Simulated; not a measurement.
in.yaml

```yaml
crystal:
  periodic: [false, false, false]
  atoms:
    - {symbol: Ge, position_ang: [-0.010810, 0.000000, 0.664351]}
    - {symbol: Al, position_ang: [-0.032709, -0.000001, -1.763111]}
    - {symbol: H, position_ang: [0.827334, -1.053378, -0.340814]}
    - {symbol: H, position_ang: [0.827335, 1.053377, -0.340815]}
basis:
  gaussian: {orbitals: cc-pVDZ, point_charges: [{charge: 0.50, position_ang: [5.232, -0.779, 0.845]}]}
magnetization: {spin_polarized: true, initial_magnetization: 1}
hamiltonian: {xc: hf}
accuracy: high
scf: {lower_state_search: off}
output: {forces: true, orbitals: {seedname: orbitals}}
```

```sh
$ dft run in.yaml --threads 1 --pin off --events-out ev --progress --plain --max-ram 2393MiB
```

The program prints:

```
these checks for a lower state are left out or cut short: stability, starts, cluster_reference, orbital_swaps, neighbouring_geometries, increment
1204 factors; integrals over basis functions are off by at most 4.4e-9 eV
mean field evaluation 1: about -63085.2381 eV, gradient 6.1e0 eV
mean field evaluation 2: about -63085.2475 eV, gradient 6.1e0 eV
mean field evaluation 4: about -63085.8794 eV, gradient 1.2e0 eV
mean field evaluation 8: about -63085.9397 eV, gradient 2.2e-1 eV
mean field -63085.94465765 eV, -2318.3657049795 hartree, gradient 2.8e-8 eV, S^2 0.848752; 0 other end points of the search recorded, 0 dependent functions left out
the calculation of the forces begins
reference -63085.94465765 eV, -2318.3657049795 hartree; 24, 23 occupied and 31, 32 virtual orbitals, 1204 factors
Total energy: -63085.94465765 eV, -2318.3657049795 hartree
Atom 0 at    -0.010810     0.000000     0.664351 Å, force     0.124709     0.016411     0.484174 eV/Å
Atom 1 at    -0.032709    -0.000001    -1.763111 Å, force    -0.115186     0.009906    -0.768013 eV/Å
Atom 2 at     0.827334    -1.053378    -0.340814 Å, force     0.016718    -0.149258     0.136908 eV/Å
Atom 3 at     0.827335     1.053377    -0.340815 Å, force    -0.009724     0.121286     0.143553 eV/Å
Dipole moment:    -0.068272     0.020465    -0.186019 e Å
Checks for a lower state left out: stability, starts, cluster_reference, orbital_swaps, neighbouring_geometries, increment
```

Forces (eV/Å):
```
Ge   0.125  0.016  0.484
Al  -0.115  0.010 -0.768
H    0.017 -0.149  0.137
H   -0.010  0.121  0.144
```

Ran on 1 thread of AMD EPYC 7B13, shared host: 2.7 s wall, 0.19 GiB peak host memory.
